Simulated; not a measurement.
# C4H10O2: molecular dynamics, part 3 of 3

The plan is to follow the molecule's vibrations and see whether its bonds hold. The start is relaxed first. Runs: 95 steps of 0.25 fs under a Nosé-Hoover thermostat, set from 300 K to 600 K by a schedule; 100 steps of 0.5 fs at constant energy, with velocities drawn for 1000 K; 100 steps of 0.5 fs under a Nosé-Hoover thermostat at 300 K. SMILES of the start: CC(O)C(C)O.

RKS PBE0-D4/6-31G.

## Step 14: Positions and forces

Extended XYZ, with forces in eV/Å:

```xyz
16
time_fs=8.5 T=322 dE=0.6056
C     0.076   -1.741   -1.003    1.797   -2.437   -0.301
C     0.263   -0.303   -0.805    2.603    1.514    1.278
O     1.689   -0.048   -0.502    0.143   -0.182    0.023
C    -0.473    0.309    0.362   -1.229    0.410    1.257
C    -0.450    1.853    0.504    0.631   -1.295   -0.279
O     0.065   -0.317    1.630   -0.164    0.379   -1.409
H    -0.888   -1.822   -1.403   -1.737   -0.908   -1.109
H     0.891   -2.214   -1.734   -1.876    1.172    1.556
H     0.061   -2.319   -0.048    0.344    0.453   -0.532
H     0.051    0.247   -1.721    0.029    0.221   -0.043
H     1.882   -0.540    0.340   -0.247    0.501   -0.536
H    -1.536    0.029    0.306   -0.112   -0.169   -0.054
H    -1.005    2.361   -0.269   -0.335    0.052   -0.420
H     0.556    2.239    0.512    0.616   -0.020   -0.118
H    -0.883    2.086    1.456   -0.534    0.351    0.716
H    -0.448    0.040    2.378    0.071   -0.041   -0.028
16
time_fs=16.5 T=224 dE=0.5966
C     0.068   -1.784   -1.040    1.342   -0.124   -0.687
C     0.311   -0.284   -0.812   -0.882    0.016    0.662
O     1.677   -0.088   -0.524    1.676   -0.786    0.769
C    -0.459    0.333    0.377   -0.703   -0.206    0.477
C    -0.474    1.876    0.529   -0.313   -0.945    0.216
O     0.070   -0.275    1.670   -0.199    0.413   -1.795
H    -0.767   -2.002   -1.701   -0.521    0.029    0.248
H     0.981   -2.175   -1.633   -1.216    0.463    1.186
H    -0.031   -2.265   -0.055    0.051   -0.260   -0.402
H     0.059    0.258   -1.726    0.151    0.291    0.032
H     1.879   -0.758    0.201    0.040    1.163   -0.719
H    -1.508    0.007    0.305   -0.083   -0.013   -0.067
H    -1.185    2.362   -0.147    0.218   -0.141   -0.379
H     0.511    2.335    0.459    0.061   -0.124    0.026
H    -0.911    2.037    1.524    0.290    0.342    0.104
H    -0.590   -0.013    2.334    0.088   -0.117    0.329
16
time_fs=25.0 T=332 dE=0.7147
C     0.057   -1.804   -1.078   -2.392    1.075    0.221
C     0.318   -0.258   -0.780   -0.423   -0.683    0.475
O     1.722   -0.123   -0.551    1.319   -0.509    1.099
C    -0.490    0.343    0.422   -0.300   -0.686   -0.144
C    -0.509    1.851    0.560    0.244    0.969   -0.329
O     0.062   -0.220    1.639    0.453   -0.657   -0.275
H    -0.804   -2.125   -1.780    1.483    0.968    0.799
H     0.994   -2.163   -1.375    1.416   -0.625   -1.411
H    -0.114   -2.369   -0.168   -0.377    0.207    0.773
H     0.153    0.391   -1.655   -0.229   -0.395    0.070
H     2.048   -0.723    0.198   -0.922    1.063   -0.980
H    -1.522   -0.020    0.272   -0.025    0.049    0.164
H    -1.204    2.268   -0.206    0.341    0.053    0.624
H     0.493    2.305    0.395   -0.370   -0.444   -0.038
H    -0.798    2.185    1.599   -0.125   -0.460   -1.035
H    -0.569   -0.165    2.374   -0.093    0.076   -0.015
16
time_fs=33.5 T=243 dE=0.7763
C     0.052   -1.787   -1.070   -4.200    2.636   -0.217
C     0.307   -0.267   -0.726    0.653   -0.309   -0.958
O     1.795   -0.147   -0.578   -0.931   -0.243    1.954
C    -0.541    0.324    0.457   -0.058   -0.089   -1.324
C    -0.529    1.836    0.559    0.086    0.649   -0.970
O     0.068   -0.186    1.603    1.039   -1.388    1.532
H    -0.732   -1.928   -1.920    0.986    0.369    1.600
H     0.914   -2.169   -1.440    2.989   -1.306   -1.013
H    -0.279   -2.292   -0.177   -0.112   -0.516    0.348
H     0.128    0.376   -1.600   -0.058   -0.261    0.025
H     2.042   -0.576    0.312   -0.535    0.771   -1.312
H    -1.574   -0.043    0.319    0.104   -0.100    0.049
H    -1.210    2.293   -0.185    0.237   -0.110    0.187
H     0.499    2.143    0.300   -0.243    0.255    0.377
H    -0.821    2.229    1.556    0.238   -0.450   -0.439
H    -0.523   -0.304    2.357   -0.193    0.094    0.162
16
time_fs=41.5 T=374 dE=0.6503
C     0.019   -1.711   -1.046    0.669   -1.710   -0.036
C     0.330   -0.293   -0.712    0.091    0.935   -0.666
O     1.815   -0.153   -0.577   -1.709    0.347    2.085
C    -0.579    0.299    0.432    1.976    0.018   -0.235
C    -0.537    1.835    0.505    0.072   -1.146    0.046
O     0.105   -0.205    1.623   -0.107   -0.247    0.161
H    -0.699   -1.654   -1.842   -0.853   -0.585   -0.481
H     0.931   -2.229   -1.490   -1.051    0.663    0.727
H    -0.387   -2.310   -0.204    0.347    0.242   -0.378
H     0.064    0.273   -1.607    0.429    0.454   -0.107
H     1.953   -0.350    0.402    0.160    0.217   -1.005
H    -1.597   -0.116    0.382    0.139    0.079   -0.274
H    -1.196    2.344   -0.177   -0.247    0.106   -0.596
H     0.492    2.137    0.358    0.307    0.229   -0.157
H    -0.823    2.107    1.502   -0.234    0.367    0.730
H    -0.522   -0.365    2.346    0.010    0.029    0.185
16
time_fs=50.0 T=275 dE=0.6643
C    -0.048   -1.670   -1.042    3.285   -3.090    0.718
C     0.358   -0.273   -0.735   -0.330    0.545    0.131
O     1.770   -0.139   -0.528    0.324    0.342    0.684
C    -0.528    0.275    0.392    1.216    0.512    0.954
C    -0.546    1.806    0.458    0.400   -0.587    0.474
O     0.142   -0.239    1.656   -0.352    0.328   -1.227
H    -0.818   -1.674   -1.737   -1.476   -0.176   -1.857
H     0.920   -2.248   -1.444   -2.285    1.230    0.495
H    -0.417   -2.308   -0.202    0.477    0.784   -0.061
H     0.205    0.343   -1.624   -0.324    0.077   -0.137
H     2.000   -0.099    0.423   -0.331   -0.254   -0.038
H    -1.533   -0.154    0.307    0.011    0.058    0.016
H    -1.153    2.305   -0.289   -0.341   -0.132   -0.240
H     0.465    2.200    0.375    0.344   -0.112   -0.177
H    -0.867    2.076    1.453   -0.484    0.370    0.374
H    -0.494   -0.389    2.375   -0.135    0.104   -0.109
```

On run 3: Against a set 300 K the second half averages 305 K with a spread of 58 K. A thermostat time of 3 fs is as short as the fastest vibrations or shorter, so the thermostat can drive swings of its own. The conserved energy strays from its start by at most 0.45 meV/atom, 1.3 % of the mean kinetic energy, so a step of 0.5 fs is short enough over this time. No bond forms or breaks.

## Step 15: Outcome

The summary covers parts 1 to 3.

| quantity | value |
| --- | --- |
| relaxation of the start | 6 moves, 0.470 eV lower |
| run 1: length | 95 steps of 0.25 fs |
| run 1: temperature, first and last step | 300 and 85 K |
| run 1: temperature, second half | mean 144 K, from 85 to 205 K |
| run 1: potential energy, second half | +18 meV/atom from this run's first step |
| run 1: largest change of the conserved energy | 0.08 meV/atom |
| run 1: bonds formed or broken | 0 |
| run 2: length | 100 steps of 0.5 fs |
| run 2: temperature, first and last step | 1000 and 490 K |
| run 2: temperature, second half | mean 467 K, from 278 to 592 K |
| run 2: potential energy, second half | +61 meV/atom from this run's first step |
| run 2: largest change of the total energy | 0.64 meV/atom |
| run 2: bonds formed or broken | 0 |
| run 3: length | 100 steps of 0.5 fs |
| run 3: temperature, first and last step | 300 and 275 K |
| run 3: temperature, second half | mean 305 K, from 196 to 399 K |
| run 3: potential energy, second half | +44 meV/atom from this run's first step |
| run 3: largest change of the conserved energy | 0.45 meV/atom |
| run 3: bonds formed or broken | 0 |

Mean temperatures of the second halves: 144 K, 467 K, 305 K. No bond formed or broke in any run. Averages from a run of 50 fs with 16 atoms are rough. The nuclei move classically, without zero-point motion, which matters most for hydrogen. In so small a basis the energies are only a sketch.

Wall-clock times with 16 atoms in the input: PBE0-D4/6-31G relaxation, 33 s; PBE0-D4/6-31G dynamics (3 runs), 6.9 to 8 min each. They ran on one thread of Arm Neoverse V2. Launch command: `dft run input.yaml --threads 1 --pin off --max-ram 2048MiB --backend cpu --events-out ev --progress --plain --runs-dir out`. This isn't a like-for-like benchmark. The hosts were shared, so the times are rough. The program was a development build.
